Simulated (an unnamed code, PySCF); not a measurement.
Breaking the O3–H5 bond in CH2O2 (SMILES O=CO) (multiplicity 1 held, fragments rigid). Energies count from the point at 0.972 Å.
Geometry at that point (charge 0, multiplicity 1):
```xyz
5

O     -0.61349     0.97602     0.15784
C     -0.37365    -0.18997     0.03505
O      0.84795    -0.71190    -0.16856
H     -1.11669    -0.99665     0.07137
H      1.48286     0.02347    -0.19600
```

Restricted levels (R-, RO-) in cc, def2 and unpolarised 6-31G sets keep to the state of the molecule at rest. Active spaces are followed from a long bond inwards. Curves can end on different states.

Frozen-core correlation. Rows in 6-31G* carry no dispersion term and start afresh at each structure (6-31G* with six Cartesian d functions).

The values were computed with the unnamed code; PySCF for 6-31G* rows. Values without a source in brackets are computed.

Energies in eV.

```json
[
 {"R (Å)": "0.778", "R-HF/cc-pVTZ": "1.25", "R-B3LYP/6-31G*": "1.56", "CASSCF(4,3)/cc-pVTZ": "1.42", "SC-NEVPT2 on CASSCF(4,3)/cc-pVTZ": "1.60", "FIC-MRCISD+Q on CASSCF(4,3)/cc-pVTZ": "1.43"},
 {"R (Å)": "0.875", "R-HF/cc-pVTZ": "0.16", "R-B3LYP/6-31G*": "0.32", "CASSCF(4,3)/cc-pVTZ": "0.26", "SC-NEVPT2 on CASSCF(4,3)/cc-pVTZ": "0.33", "FIC-MRCISD+Q on CASSCF(4,3)/cc-pVTZ": "0.26"},
 {"R (Å)": "0.972", "R-HF/cc-pVTZ": "0.00", "R-B3LYP/6-31G*": "0.00", "CASSCF(4,3)/cc-pVTZ": "0.00", "SC-NEVPT2 on CASSCF(4,3)/cc-pVTZ": "0.00", "FIC-MRCISD+Q on CASSCF(4,3)/cc-pVTZ": "0.00"},
 {"R (Å)": "1.069", "R-HF/cc-pVTZ": "0.32", "R-B3LYP/6-31G*": "0.16", "CASSCF(4,3)/cc-pVTZ": "0.21", "SC-NEVPT2 on CASSCF(4,3)/cc-pVTZ": "0.17", "FIC-MRCISD+Q on CASSCF(4,3)/cc-pVTZ": "0.21"},
 {"R (Å)": "1.166", "R-HF/cc-pVTZ": "0.87", "R-B3LYP/6-31G*": "0.56", "CASSCF(4,3)/cc-pVTZ": "0.64", "SC-NEVPT2 on CASSCF(4,3)/cc-pVTZ": "0.59", "FIC-MRCISD+Q on CASSCF(4,3)/cc-pVTZ": "0.66"},
 {"R (Å)": "1.312", "R-HF/cc-pVTZ": "1.88", "R-B3LYP/6-31G*": "1.33", "CASSCF(4,3)/cc-pVTZ": "1.44", "SC-NEVPT2 on CASSCF(4,3)/cc-pVTZ": "1.42", "FIC-MRCISD+Q on CASSCF(4,3)/cc-pVTZ": "1.50"},
 {"R (Å)": "1.458", "R-HF/cc-pVTZ": "2.92", "R-B3LYP/6-31G*": "2.12", "CASSCF(4,3)/cc-pVTZ": "2.22", "SC-NEVPT2 on CASSCF(4,3)/cc-pVTZ": "2.28", "FIC-MRCISD+Q on CASSCF(4,3)/cc-pVTZ": "2.34"},
 {"R (Å)": "1.701", "R-HF/cc-pVTZ": "4.51", "R-B3LYP/6-31G*": "3.32", "CASSCF(4,3)/cc-pVTZ": "3.26", "SC-NEVPT2 on CASSCF(4,3)/cc-pVTZ": "3.53", "FIC-MRCISD+Q on CASSCF(4,3)/cc-pVTZ": "3.53"},
 {"R (Å)": "1.944", "R-HF/cc-pVTZ": "5.83", "R-B3LYP/6-31G*": "4.29", "CASSCF(4,3)/cc-pVTZ": "3.91", "SC-NEVPT2 on CASSCF(4,3)/cc-pVTZ": "4.41", "FIC-MRCISD+Q on CASSCF(4,3)/cc-pVTZ": "4.34"},
 {"R (Å)": "2.235", "R-HF/cc-pVTZ": "7.09", "R-B3LYP/6-31G*": "5.19", "CASSCF(4,3)/cc-pVTZ": "4.28", "SC-NEVPT2 on CASSCF(4,3)/cc-pVTZ": "4.97", "FIC-MRCISD+Q on CASSCF(4,3)/cc-pVTZ": "4.85"},
 {"R (Å)": "2.624", "R-HF/cc-pVTZ": "8.33", "R-B3LYP/6-31G*": "6.03", "CASSCF(4,3)/cc-pVTZ": "4.46", "SC-NEVPT2 on CASSCF(4,3)/cc-pVTZ": "5.24", "FIC-MRCISD+Q on CASSCF(4,3)/cc-pVTZ": "5.09"},
 {"R (Å)": "3.110", "R-HF/cc-pVTZ": "9.37", "R-B3LYP/6-31G*": "6.68", "CASSCF(4,3)/cc-pVTZ": "4.50", "SC-NEVPT2 on CASSCF(4,3)/cc-pVTZ": "5.32", "FIC-MRCISD+Q on CASSCF(4,3)/cc-pVTZ": "5.17"}
]
```

Doubts at one or more of the structures used: a restricted determinant that unrestricted orbitals would lower (R-HF/cc-pVTZ, R-B3LYP/6-31G*); active orbitals that take no part (CASSCF(4,3)/cc-pVTZ, SC-NEVPT2 on CASSCF(4,3)/cc-pVTZ, FIC-MRCISD+Q on CASSCF(4,3)/cc-pVTZ).
